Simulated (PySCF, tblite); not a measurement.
Isomers of C4H11OP. Method: GFN2-xTB as coded in tblite; computed harmonic values from a numerical Hessian at the method's own geometry, unscaled. Errors from tens to a few hundred cm⁻¹ against measured bands are possible. Modes of hydrogen on phosphorus can be 10 to 20 % off. One conformer each.

Electronic energies: PBE0/pcSseg-1 single points on the GFN2-xTB geometries (PySCF, gas phase).

```
          SMILES  electronic energy, lowest = 0 (kcal/mol)
     CCP(C)(C)=O                                       0.0
          CCPCOC                                      43.4
CC(C)[P@@H](C)=O                                      10.3
  CCC[P@@H](C)=O                                      10.9
        CCP(C)CO                                      30.5
          CPCCCO                                      37.2
          COCCPC                                      41.8
```

Question: How do GFN2-xTB zero-point energies change the relative energies?

Answer: 
```csv
SMILES,ZPE (kcal/mol),of it from modes above 1550 cm⁻¹,electronic (kcal/mol),"with ZPE, lowest = 0 (kcal/mol)",lowest mode (cm⁻¹),rings
CCP(C)(C)=O,89.4,47.4,0.0,0.0,63,0
CC(C)[P@@H](C)=O,89.5,46.2,10.3,10.3,57,0
CCC[P@@H](C)=O,89.8,46.1,10.9,11.3,79,0
CCP(C)CO,89.7,47.6,30.5,30.8,60,0
CPCCCO,89.7,46.3,37.2,37.6,55,0
COCCPC,89.1,45.4,41.8,41.5,83,0
CCPCOC,89.0,45.3,43.4,43.0,62,0
```

The zero-point energies span 0.8 kcal/mol, from `CCPCOC` to `CCC[P@@H](C)=O`. The order is unchanged.

Question: And how do the electronic energies of GFN2-xTB itself compare?

Answer: `CCP(C)(C)=O` 0.7; `CC(C)[P@@H](C)=O` 0.0; `CCC[P@@H](C)=O` 0.5; `CCP(C)CO` 45.7; `CPCCCO` 44.3; `COCCPC` 46.3; `CCPCOC` 48.8 kcal/mol, lowest = 0. Against the energies above, taken from the same isomer `CCP(C)(C)=O`, the largest difference is 14.5 kcal/mol.

Question: What do entropy and thermal enthalpy add at 298.15 K and 1 bar (rigid rotor, harmonic oscillator, one conformer each)?

Answer: 
| SMILES | point group | symmetry number | S (cal/(mol K)) | H − H(0) (kcal/mol) | ZPE + H − H(0) − TS (kcal/mol) |
| --- | --- | --- | --- | --- | --- |
| CCP(C)(C)=O | C1 | 1 | 91.5 | 6.36 | 68.5 |
| CC(C)[P@@H](C)=O | C1 | 1 | 90.1 | 6.11 | 68.7 |
| CCC[P@@H](C)=O | C1 | 1 | 88.7 | 5.89 | 69.2 |
| CCP(C)CO | C1 | 1 | 92.9 | 6.39 | 68.4 |
| CPCCCO | C1 | 1 | 89.0 | 5.84 | 69.0 |
| COCCPC | C1 | 1 | 90.8 | 6.05 | 68.1 |
| CCPCOC | C1 | 1 | 92.9 | 6.20 | 67.5 |

Wall times with 17 atoms in the input, where recorded: PBE0/pcSseg-1 NMR shielding in PySCF (7 runs), 19 to 70 s each. They ran on one thread of Arm Neoverse N1 or Arm Neoverse V1 (where recorded). Some hosts were shared with other jobs.
